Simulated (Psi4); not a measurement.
Method: SAPT0/jun-cc-pVDZ, frozen core (Psi4).

Psi4 input:

```
molecule {
0 1
C -0.00000053 -0.00000045 0.00000177
H -0.64728325 -0.75858931 -0.43795371
H -0.35959879 0.98937815 -0.27938485
H -0.00961484 -0.09682584 1.08479069
H 1.01649741 -0.13396255 -0.36745390
--
0 1
C 2.20603943 3.31960654 -0.33988652
C 2.52543968 2.68901009 -1.69257923
H 3.05991046 3.87762207 0.04943518
H 1.94351364 2.56065129 0.39978252
H 1.36552154 4.01253567 -0.41353661
H 1.67153503 2.13107977 -2.08194892
H 3.36589230 1.99600356 -1.61890860
H 2.78806491 3.44795748 -2.43222094
units angstrom
symmetry c1
no_reorient
no_com
}
set basis jun-cc-pvdz
set scf_type df
set freeze_core true
energy('sapt0')
```

Part of the output:

```
    SAPT Results
  --------------------------------------------------------------------------------------------------------
    Electrostatics                 -0.33311105 [mEh]      -0.20903034 [kcal/mol]      -0.87458295 [kJ/mol]
      Elst10,r                     -0.33311105 [mEh]      -0.20903034 [kcal/mol]      -0.87458295 [kJ/mol]

    Exchange                        1.02457777 [mEh]       0.64293225 [kcal/mol]       2.69002855 [kJ/mol]
      Exch10                        1.02457777 [mEh]       0.64293225 [kcal/mol]       2.69002855 [kJ/mol]
      Exch10(S^2)                   1.02367742 [mEh]       0.64236728 [kcal/mol]       2.68766470 [kJ/mol]

    Induction                      -0.06164907 [mEh]      -0.03868537 [kcal/mol]      -0.16185960 [kJ/mol]
      Ind20,r                      -0.11645201 [mEh]      -0.07307474 [kcal/mol]      -0.30574472 [kJ/mol]
      Exch-Ind20,r                  0.10646046 [mEh]       0.06680495 [kcal/mol]       0.27951189 [kJ/mol]
      delta HF,r (2)               -0.05165751 [mEh]      -0.03241558 [kcal/mol]      -0.13562678 [kJ/mol]

    Dispersion                     -1.18876278 [mEh]      -0.74595991 [kcal/mol]      -3.12109626 [kJ/mol]
      Disp20                       -1.26456189 [mEh]      -0.79352457 [kcal/mol]      -3.32010679 [kJ/mol]
      Exch-Disp20                   0.07579911 [mEh]       0.04756466 [kcal/mol]       0.19901053 [kJ/mol]
      Disp20 (SS)                  -0.63228095 [mEh]      -0.39676228 [kcal/mol]      -1.66005339 [kJ/mol]
      Disp20 (OS)                  -0.63228095 [mEh]      -0.39676228 [kcal/mol]      -1.66005339 [kJ/mol]
      Exch-Disp20 (SS)              0.04291675 [mEh]       0.02693067 [kcal/mol]       0.11267791 [kJ/mol]
      Exch-Disp20 (OS)              0.03288236 [mEh]       0.02063399 [kcal/mol]       0.08633262 [kJ/mol]

  Total HF                          0.62981765 [mEh]       0.39521654 [kcal/mol]       1.65358601 [kJ/mol]
  Total SAPT0                      -0.55894514 [mEh]      -0.35074337 [kcal/mol]      -1.46751026 [kJ/mol]
```
